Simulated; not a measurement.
# Zirconium, hcp under LDA: ground state and equation of state, part 2 of 2

What does LDA give for zirconium in the hcp structure? We relax it, solve it on a dense k-mesh, switch on spin-orbit coupling, then scale the cell to 7 volumes from 88 to 112 % of the relaxed one and try a fit of the equation of state. The start is ferromagnetic. The k-meshes are 11×11×6 for the relaxation; 19×19×10 for the dense run; 11×11×6 for spin-orbit coupling; 19×19×10 for the volumes. It starts from a deposited cell (COD).

DFT, LDA (PW92), plane waves (420 eV) with PAW, scalar-relativistic.

## Step 3: Dense single point

input.yaml reads:

```yaml
crystal:
  lattice:
    - [3.149425331, 0.0, 0.0]
    - [-1.5747126655, 2.7274823439, 0.0]
    - [0.0, 0.0, 5.0704063551]
  atoms:
    - { symbol: Zr, position: [0.3333333333, 0.6666666667, 0.25], spin: 1.0 }
    - { symbol: Zr, position: [0.6666666667, 0.3333333333, 0.75], spin: 1.0 }
hamiltonian:
  xc: lda
  pseudopotentials:
    kind: paw
    paw:
      Zr: "pseudopotentials/Zr.paw"
basis:
  ecutwfc: 420
  fft_grid_basis: typed
kpoints:
  mp_grid: { grid: [19, 19, 10], shift: [0, 0, 0] }
magnetization:
  spin_polarized: true
scf:
  occupations: { method: fermi_dirac, width: 0.05 }
```

Output (excerpt; [...] marks lines left out):

```text
Warning: <dir> the record states the generating functional pbe (its physics header spells it `PBE`), which answers neither for hamiltonian.xc's functional nor for the lda family's — results may be inconsistent (PPs are generated against a specific XC)
[...]
Pseudopotentials: kind: paw
Pseudopotential: Zr, paw, valence charge 12, recommended cutoff 420 eV (normal), <dir>
Functional definition: SPW92
[...]
Crystal: 2 atoms, lattice volume = 43.555 Å³
Basis set: ecut = 420 eV, 845 PW (Γ)
Bands: 17, of which v1, the nominal top of the filled ones, is band 12 counted from 1 (11 counted from 0)
Symmetry: 24 space group operations
[...]
WARN: the starting moments were not kept: the SCF closed with an absolute magnetisation of 1.0e-6 μB, where they sum to 2 μB in size (2 sites). That is at most 0.1 of that sum. Measured as dr2_m measures the in/out step, that magnetisation stands 8.8e-14 eV from none, at or under the [...]
SCF converged after 9 iterations
Magnetization: -0.0000 μB (12.0000 up, 12.0000 down)
Absolute magnetization: 0.0000 μB (∫|ρ↑−ρ↓|, with the PAW one-centre terms)
Spin contamination: 0.0000 ħ² per cell (⟨S²⟩ above its minimum at these occupations)
Per-site moments (μB) at R_I (Å): [(-1.7809957787740335e-7, 1.2869437068346337), (-1.7809957783987574e-7, 1.2869437068346337)]
Free energy (F): -8154.935101 eV
[...]
E sigma→0 (E₀):  -8154.926361 eV
Entropy (-TS):   -0.017481 eV (-8.741 meV/atom)
Fermi energy:    14.845571 eV
[...]
```

It took 19 s on 2 threads of an x86-64 CPU, shared host; peak memory 0.66 GiB.

## Step 4: Spin-orbit coupling switched on

input.yaml reads:

```yaml
crystal:
  lattice:
    - [3.149425331, 0.0, 0.0]
    - [-1.5747126655, 2.7274823439, 0.0]
    - [0.0, 0.0, 5.0704063551]
  atoms:
    - { symbol: Zr, position: [0.3333333333, 0.6666666667, 0.25], spin: 1.0, spin_axis: [0, 0, 1] }
    - { symbol: Zr, position: [0.6666666667, 0.3333333333, 0.75], spin: 1.0, spin_axis: [0, 0, 1] }
hamiltonian:
  xc: lda
  pseudopotentials:
    kind: paw_fr
    paw:
      Zr: "pseudopotentials/Zr.paw"
basis:
  ecutwfc: 420
  fft_grid_basis: typed
kpoints:
  mp_grid: { grid: [11, 11, 6], shift: [0, 0, 0] }
magnetization:
  noncollinear: true
  spin_orbit: true
scf:
  occupations: { method: fermi_dirac, width: 0.05 }
```

Output (excerpt; [...] marks lines left out):

```text
Warning: <dir> the record states the generating functional pbe (its physics header spells it `PBE`), which answers neither for hamiltonian.xc's functional nor for the lda family's — results may be inconsistent (PPs are generated against a specific XC)
[...]
Pseudopotentials: kind: paw_fr
Pseudopotential: Zr, paw_fr, valence charge 12, recommended cutoff 420 eV (normal), <dir>
[... 1 set-up line as earlier in the session ...]
[...]
Crystal: 2 atoms, lattice volume = 43.555 Å³
Basis set: ecut = 420 eV, 845 PW (Γ)
Bands: 32, of which v1, the nominal top of the filled ones, is band 24 counted from 1 (23 counted from 0)
Symmetry: 12 space group operations + 12 with time reversal
[...]
WARN: the starting moments were not kept: the SCF closed with an absolute magnetisation of 1.7e-6 μB, where they sum to 2 μB in size (2 sites). That is at most 0.1 of that sum. Measured as dr2_m measures the in/out step, that magnetisation stands 2.7e-13 eV from none, at or under the [...]
SCF converged after 14 iterations
Magnetization: |M| = 0.0000 μB,  M = (-0.0000, +0.0000, -0.0000) μB
Absolute magnetization: 0.0000 μB (∫|m|, with the PAW one-centre terms)
  site 0: m = (+0.0000, +0.0000, -0.0000) μB, |m| = 0.0000 μB  (R = 1.29 Å)
  site 1: m = (-0.0000, -0.0000, -0.0000) μB, |m| = 0.0000 μB  (R = 1.29 Å)
Free energy (F): -8156.583436 eV
[...]
E sigma→0 (E₀):  -8156.575475 eV
Entropy (-TS):   -0.015920 eV (-7.960 meV/atom)
Fermi energy:    14.845537 eV
[...]
```

Run time: 27 s. Hardware: 2 threads of an x86-64 CPU, shared host; peak memory 0.65 GiB.

Side by side:

|  | scalar-relativistic | with spin-orbit coupling |
| --- | --- | --- |
| k-mesh | 19×19×10 | 11×11×6 |
| gap on the mesh | none (levels filled in part) | none (levels filled in part) |
| magnetic state | non-magnetic | non-magnetic |

The meshes differ, so small differences between the columns need not come from spin-orbit coupling.

## Step 5: Volume × 0.88

input.yaml reads:

```yaml
crystal:
  lattice:
    - [3.0180438138, 0.0, 0.0]
    - [-1.5090219069, 2.6137026125, 0.0]
    - [0.0, 0.0, 4.8588891386]
  atoms:
    - { symbol: Zr, position: [0.3333333333, 0.6666666667, 0.25], spin: 1.0 }
    - { symbol: Zr, position: [0.6666666667, 0.3333333333, 0.75], spin: 1.0 }
hamiltonian:
  xc: lda
  pseudopotentials:
    kind: paw
    paw:
      Zr: "pseudopotentials/Zr.paw"
basis:
  ecutwfc: 420
  fft_grid_basis: typed
kpoints:
  mp_grid: { grid: [19, 19, 10], shift: [0, 0, 0] }
magnetization:
  spin_polarized: true
scf:
  occupations: { method: fermi_dirac, width: 0.05 }
output:
  stress: true
```

Output (excerpt; [...] marks lines left out):

```text
Warning: <dir> the record states the generating functional pbe (its physics header spells it `PBE`), which answers neither for hamiltonian.xc's functional nor for the lda family's — results may be inconsistent (PPs are generated against a specific XC)
[...]
[... 3 set-up lines as earlier in the session ...]
[...]
Crystal: 2 atoms, lattice volume = 38.328 Å³
Basis set: ecut = 420 eV, 725 PW (Γ)
Bands: 17, of which v1, the nominal top of the filled ones, is band 12 counted from 1 (11 counted from 0)
[... 1 set-up line as earlier in the session ...]
[...]
WARN: the starting moments were not kept: the SCF closed with an absolute magnetisation of 3.6e-7 μB, where they sum to 2 μB in size (2 sites). That is at most 0.1 of that sum. Measured as dr2_m measures the in/out step, that magnetisation stands 1.4e-14 eV from none, at or under the [...]
SCF converged after 9 iterations
Magnetization: -0.0000 μB (12.0000 up, 12.0000 down)
Absolute magnetization: 0.0000 μB (∫|ρ↑−ρ↓|, with the PAW one-centre terms)
Spin contamination: 0.0000 ħ² per cell (⟨S²⟩ above its minimum at these occupations)
Per-site moments (μB) at R_I (Å): [(-1.1554766260194427e-7, 1.2332575263614396), (-1.1554766259585725e-7, 1.2332575263614396)]
Free energy (F): -8154.689411 eV
[...]
E sigma→0 (E₀):  -8154.681674 eV
Entropy (-TS):   -0.015474 eV (-7.737 meV/atom)
Fermi energy:    17.160795 eV
[...]
--- Stress (GPa, compression-positive) ---
       15.390934      -0.000000      -0.000000
        0.000000      15.390934       0.000000
       -0.000000       0.000000      18.572172
  P = ⅓ Tr σ = 16.4513 GPa (164.513 kbar)
```

Run time: 19 s. Hardware: 2 threads of an x86-64 CPU, shared host; peak memory 0.65 GiB.

## Step 6: Volume × 0.92

input.yaml: that of step 5 with these lines changed.

```diff
@@ -2,5 +2,5 @@
   lattice:
-    - [3.0180438138, 0.0, 0.0]
-    - [-1.5090219069, 2.6137026125, 0.0]
-    - [0.0, 0.0, 4.8588891386]
+    - [3.0630958859, 0.0, 0.0]
+    - [-1.5315479429, 2.6527188514, 0.0]
+    - [0.0, 0.0, 4.9314205653]
   atoms:
```

Output (excerpt; [...] marks lines left out):

```text
Warning: <dir> the record states the generating functional pbe (its physics header spells it `PBE`), which answers neither for hamiltonian.xc's functional nor for the lda family's — results may be inconsistent (PPs are generated against a specific XC)
[...]
[... 3 set-up lines as earlier in the session ...]
[...]
Crystal: 2 atoms, lattice volume = 40.070 Å³
Basis set: ecut = 420 eV, 785 PW (Γ)
Bands: 17, of which v1, the nominal top of the filled ones, is band 12 counted from 1 (11 counted from 0)
[... 1 set-up line as earlier in the session ...]
[...]
WARN: the starting moments were not kept: the SCF closed with an absolute magnetisation of 5.4e-7 μB, where they sum to 2 μB in size (2 sites). That is at most 0.1 of that sum. Measured as dr2_m measures the in/out step, that magnetisation stands 2.8e-14 eV from none, at or under the [...]
SCF converged after 9 iterations
Magnetization: -0.0000 μB (12.0000 up, 12.0000 down)
Absolute magnetization: 0.0000 μB (∫|ρ↑−ρ↓|, with the PAW one-centre terms)
Spin contamination: 0.0000 ħ² per cell (⟨S²⟩ above its minimum at these occupations)
Per-site moments (μB) at R_I (Å): [(-1.5578557495065047e-7, 1.2516670692283278), (-1.5578557495042005e-7, 1.2516670692283278)]
Free energy (F): -8154.832047 eV
[...]
E sigma→0 (E₀):  -8154.823968 eV
Entropy (-TS):   -0.016159 eV (-8.080 meV/atom)
Fermi energy:    16.328922 eV
[...]
--- Stress (GPa, compression-positive) ---
        9.312123       0.000000       0.000000
        0.000000       9.312123       0.000000
        0.000000       0.000000      11.328673
  P = ⅓ Tr σ = 9.9843 GPa (99.843 kbar)
```

Run time: 20 s. Hardware: 2 threads of an x86-64 CPU, shared host; peak memory 0.65 GiB.

## Step 7: Volume × 0.96

input.yaml: that of step 6 with these lines changed.

```diff
@@ -2,5 +2,5 @@
   lattice:
-    - [3.0630958859, 0.0, 0.0]
-    - [-1.5315479429, 2.6527188514, 0.0]
-    - [0.0, 0.0, 4.9314205653]
+    - [3.1068603114, 0.0, 0.0]
+    - [-1.5534301557, 2.6906199557, 0.0]
+    - [0.0, 0.0, 5.0018789499]
   atoms:
```

Output (excerpt; [...] marks lines left out):

```text
Warning: <dir> the record states the generating functional pbe (its physics header spells it `PBE`), which answers neither for hamiltonian.xc's functional nor for the lda family's — results may be inconsistent (PPs are generated against a specific XC)
[...]
[... 3 set-up lines as earlier in the session ...]
[...]
Crystal: 2 atoms, lattice volume = 41.813 Å³
Basis set: ecut = 420 eV, 809 PW (Γ)
Bands: 17, of which v1, the nominal top of the filled ones, is band 12 counted from 1 (11 counted from 0)
[... 1 set-up line as earlier in the session ...]
[...]
WARN: the starting moments were not kept: the SCF closed with an absolute magnetisation of 7.9e-7 μB, where they sum to 2 μB in size (2 sites). That is at most 0.1 of that sum. Measured as dr2_m measures the in/out step, that magnetisation stands 5.8e-14 eV from none, at or under the [...]
SCF converged after 9 iterations
Magnetization: -0.0000 μB (12.0000 up, 12.0000 down)
Absolute magnetization: 0.0000 μB (∫|ρ↑−ρ↓|, with the PAW one-centre terms)
Spin contamination: 0.0000 ħ² per cell (⟨S²⟩ above its minimum at these occupations)
Per-site moments (μB) at R_I (Å): [(-1.5709766595161878e-7, 1.2695504435204161), (-1.5709766589287156e-7, 1.2695504435204161)]
Free energy (F): -8154.910469 eV
[...]
E sigma→0 (E₀):  -8154.902039 eV
Entropy (-TS):   -0.016859 eV (-8.430 meV/atom)
Fermi energy:    15.558603 eV
[...]
--- Stress (GPa, compression-positive) ---
        4.245400      -0.000000       0.000000
        0.000000       4.245400       0.000000
        0.000000       0.000000       5.300780
  P = ⅓ Tr σ = 4.5972 GPa (45.972 kbar)
```

Run time: 19 s. Hardware: 2 threads of an x86-64 CPU, shared host; peak memory 0.66 GiB.

## Step 8: Volume × 1.0

input.yaml: that of step 7 with these lines changed.

```diff
@@ -2,5 +2,5 @@
   lattice:
-    - [3.1068603114, 0.0, 0.0]
-    - [-1.5534301557, 2.6906199557, 0.0]
-    - [0.0, 0.0, 5.0018789499]
+    - [3.149425331, 0.0, 0.0]
+    - [-1.5747126655, 2.7274823439, 0.0]
+    - [0.0, 0.0, 5.0704063551]
   atoms:
```

Output (excerpt; [...] marks lines left out):

```text
Warning: <dir> the record states the generating functional pbe (its physics header spells it `PBE`), which answers neither for hamiltonian.xc's functional nor for the lda family's — results may be inconsistent (PPs are generated against a specific XC)
[...]
[... 3 set-up lines as earlier in the session ...]
[...]
Crystal: 2 atoms, lattice volume = 43.555 Å³
Basis set: ecut = 420 eV, 845 PW (Γ)
Bands: 17, of which v1, the nominal top of the filled ones, is band 12 counted from 1 (11 counted from 0)
[... 1 set-up line as earlier in the session ...]
[...]
WARN: the starting moments were not kept: the SCF closed with an absolute magnetisation of 1.0e-6 μB, where they sum to 2 μB in size (2 sites). That is at most 0.1 of that sum. Measured as dr2_m measures the in/out step, that magnetisation stands 8.8e-14 eV from none, at or under the [...]
SCF converged after 9 iterations
Magnetization: -0.0000 μB (12.0000 up, 12.0000 down)
Absolute magnetization: 0.0000 μB (∫|ρ↑−ρ↓|, with the PAW one-centre terms)
Spin contamination: 0.0000 ħ² per cell (⟨S²⟩ above its minimum at these occupations)
Per-site moments (μB) at R_I (Å): [(-1.7809668447859741e-7, 1.2869437068346337), (-1.78096684536263e-7, 1.2869437068346337)]
Free energy (F): -8154.935101 eV
[...]
E sigma→0 (E₀):  -8154.926361 eV
Entropy (-TS):   -0.017481 eV (-8.741 meV/atom)
Fermi energy:    14.845571 eV
[...]
--- Stress (GPa, compression-positive) ---
       -0.052443       0.000000       0.000000
       -0.000000      -0.052443       0.000000
        0.000000       0.000000       0.291200
  P = ⅓ Tr σ = 0.0621 GPa (0.621 kbar)
```

Run time: 19 s. Hardware: 2 threads of an x86-64 CPU, shared host; peak memory 0.67 GiB.

## Step 9: Volume × 1.04

input.yaml: that of step 8 with these lines changed.

```diff
@@ -2,5 +2,5 @@
   lattice:
-    - [3.149425331, 0.0, 0.0]
-    - [-1.5747126655, 2.7274823439, 0.0]
-    - [0.0, 0.0, 5.0704063551]
+    - [3.1908698907, 0.0, 0.0]
+    - [-1.5954349453, 2.7633743855, 0.0]
+    - [0.0, 0.0, 5.1371298798]
   atoms:
```

Output (excerpt; [...] marks lines left out):

```text
Warning: <dir> the record states the generating functional pbe (its physics header spells it `PBE`), which answers neither for hamiltonian.xc's functional nor for the lda family's — results may be inconsistent (PPs are generated against a specific XC)
[...]
[... 3 set-up lines as earlier in the session ...]
[...]
Crystal: 2 atoms, lattice volume = 45.297 Å³
Basis set: ecut = 420 eV, 905 PW (Γ)
Bands: 17, of which v1, the nominal top of the filled ones, is band 12 counted from 1 (11 counted from 0)
[... 1 set-up line as earlier in the session ...]
[...]
WARN: the starting moments were not kept: the SCF closed with an absolute magnetisation of 1.3e-6 μB, where they sum to 2 μB in size (2 sites). That is at most 0.1 of that sum. Measured as dr2_m measures the in/out step, that magnetisation stands 1.3e-13 eV from none, at or under the [...]
SCF converged after 8 iterations
Magnetization: -0.0000 μB (12.0000 up, 12.0000 down)
Absolute magnetization: 0.0000 μB (∫|ρ↑−ρ↓|, with the PAW one-centre terms)
Spin contamination: 0.0000 ħ² per cell (⟨S²⟩ above its minimum at these occupations)
Per-site moments (μB) at R_I (Å): [(-9.726911119710989e-8, 1.3038791187565033), (-9.726911115322637e-8, 1.3038791187565033)]
Free energy (F): -8154.914359 eV
[...]
E sigma→0 (E₀):  -8154.905365 eV
Entropy (-TS):   -0.017986 eV (-8.993 meV/atom)
Fermi energy:    14.184134 eV
[...]
--- Stress (GPa, compression-positive) ---
       -3.724601      -0.000000       0.000000
       -0.000000      -3.724601       0.000000
        0.000000       0.000000      -3.863109
  P = ⅓ Tr σ = -3.7708 GPa (-37.708 kbar)
```

Run time: 21 s. Hardware: 2 threads of an x86-64 CPU, shared host; peak memory 0.68 GiB.

## Step 10: Volume × 1.08

input.yaml: that of step 9 with these lines changed.

```diff
@@ -2,5 +2,5 @@
   lattice:
-    - [3.1908698907, 0.0, 0.0]
-    - [-1.5954349453, 2.7633743855, 0.0]
-    - [0.0, 0.0, 5.1371298798]
+    - [3.2312649371, 0.0, 0.0]
+    - [-1.6156324685, 2.7983575219, 0.0]
+    - [0.0, 0.0, 5.2021637442]
   atoms:
```

Output (excerpt; [...] marks lines left out):

```text
Warning: <dir> the record states the generating functional pbe (its physics header spells it `PBE`), which answers neither for hamiltonian.xc's functional nor for the lda family's — results may be inconsistent (PPs are generated against a specific XC)
[...]
[... 3 set-up lines as earlier in the session ...]
[...]
Crystal: 2 atoms, lattice volume = 47.039 Å³
Basis set: ecut = 420 eV, 941 PW (Γ)
Bands: 17, of which v1, the nominal top of the filled ones, is band 12 counted from 1 (11 counted from 0)
[... 1 set-up line as earlier in the session ...]
[...]
WARN: the starting moments were not kept: the SCF closed with an absolute magnetisation of 1.2e-6 μB, where they sum to 2 μB in size (2 sites). That is at most 0.1 of that sum. Measured as dr2_m measures the in/out step, that magnetisation stands 1.0e-13 eV from none, at or under the [...]
SCF converged after 8 iterations
Magnetization: -0.0000 μB (12.0000 up, 12.0000 down)
Absolute magnetization: 0.0000 μB (∫|ρ↑−ρ↓|, with the PAW one-centre terms)
Spin contamination: 0.0000 ħ² per cell (⟨S²⟩ above its minimum at these occupations)
Per-site moments (μB) at R_I (Å): [(-1.3879142789093673e-7, 1.320385670042791), (-1.3879142791055092e-7, 1.320385670042791)]
Free energy (F): -8154.855258 eV
[...]
E sigma→0 (E₀):  -8154.846045 eV
Entropy (-TS):   -0.018425 eV (-9.212 meV/atom)
Fermi energy:    13.568503 eV
[...]
--- Stress (GPa, compression-positive) ---
       -6.859124       0.000000       0.000000
        0.000000      -6.859124       0.000000
        0.000000       0.000000      -7.303524
  P = ⅓ Tr σ = -7.0073 GPa (-70.073 kbar)
```

Run time: 23 s. Hardware: 2 threads of an x86-64 CPU, shared host; peak memory 0.68 GiB.

## Step 11: Volume × 1.12

input.yaml: that of step 10 with these lines changed.

```diff
@@ -2,5 +2,5 @@
   lattice:
-    - [3.2312649371, 0.0, 0.0]
-    - [-1.6156324685, 2.7983575219, 0.0]
-    - [0.0, 0.0, 5.2021637442]
+    - [3.270674491, 0.0, 0.0]
+    - [-1.6353372455, 2.8324871968, 0.0]
+    - [0.0, 0.0, 5.2656110185]
   atoms:
```

Output (excerpt; [...] marks lines left out):

```text
Warning: <dir> the record states the generating functional pbe (its physics header spells it `PBE`), which answers neither for hamiltonian.xc's functional nor for the lda family's — results may be inconsistent (PPs are generated against a specific XC)
[...]
[... 3 set-up lines as earlier in the session ...]
[...]
Crystal: 2 atoms, lattice volume = 48.781 Å³
Basis set: ecut = 420 eV, 965 PW (Γ)
Bands: 17, of which v1, the nominal top of the filled ones, is band 12 counted from 1 (11 counted from 0)
[... 1 set-up line as earlier in the session ...]
[...]
WARN: the starting moments were not kept: the SCF closed with an absolute magnetisation of 1.1e-6 μB, where they sum to 2 μB in size (2 sites). That is at most 0.1 of that sum. Measured as dr2_m measures the in/out step, that magnetisation stands 8.7e-14 eV from none, at or under the [...]
SCF converged after 8 iterations
Magnetization: -0.0000 μB (12.0000 up, 12.0000 down)
Absolute magnetization: 0.0000 μB (∫|ρ↑−ρ↓|, with the PAW one-centre terms)
Spin contamination: 0.0000 ħ² per cell (⟨S²⟩ above its minimum at these occupations)
Per-site moments (μB) at R_I (Å): [(-2.0340001835994204e-7, 1.3364895214193497), (-2.0340001838609373e-7, 1.3364895214193497)]
Free energy (F): -8154.763819 eV
[...]
E sigma→0 (E₀):  -8154.754453 eV
Entropy (-TS):   -0.018732 eV (-9.366 meV/atom)
Fermi energy:    12.993804 eV
[...]
--- Stress (GPa, compression-positive) ---
       -9.518270       0.000000       0.000000
        0.000000      -9.518270       0.000000
        0.000000       0.000000     -10.161029
  P = ⅓ Tr σ = -9.7325 GPa (-97.325 kbar)
```

Wall time 26 s (2 threads of an x86-64 CPU, shared host); peak memory 0.67 GiB.

## Step 12: The equation of state

All volumes keep the relaxed shape and fractional coordinates.

```
V (Å³/atom)  E − E₀ (meV/atom)  P from the stress (GPa)  P from the fit (GPa)
     19.164              122.4                    16.45                 16.38
     20.035               51.2                     9.98                  9.96
     20.906               12.2                     4.60                  4.57
     21.777                0.0                     0.06                  0.03
     22.648               10.5                    -3.77                 -3.79
     23.520               40.2                    -7.01                 -7.02
     24.391               86.0                    -9.73                 -9.74
```

Fit (Birch-Murnaghan, third order): V₀ = 21.784 Å³/atom, B₀ = 104 GPa, B₀′ = 3.3, largest residual 0.03 meV/atom.

## Step 13: Outcome

What follows sums up all 2 parts.

| quantity | value |
| --- | --- |
| space group (spins left aside) | P6_3/mmc (No. 194) |
| conventional cell | a = 3.149 Å, c = 5.070 Å (c/a = 1.610) |
| volume | 21.777 Å³/atom |
| shortest distance | 3.120 Å |
| against the deposited volume | -6.5 % (23.281 Å³/atom) |
| gap on the mesh | none (levels filled in part) |
| magnetic state | non-magnetic |
| V₀, B₀, B₀′ | 21.784 Å³/atom, 104 GPa, 3.3 |

The relaxed volume lies 6.5 % below the deposited cell. Overbinding of this kind is usual for LDA. The moments die out: the run ends non-magnetic. Levels at the Fermi energy are filled in part, as in a metal. The total energy of the spin-orbit run lies -0.82 eV/atom from the scalar one, but the two kinds of run don't share a zero of energy: only differences within one kind count. The fitted modulus is 104 GPa; letting shape and positions relax at each volume could only lower it.
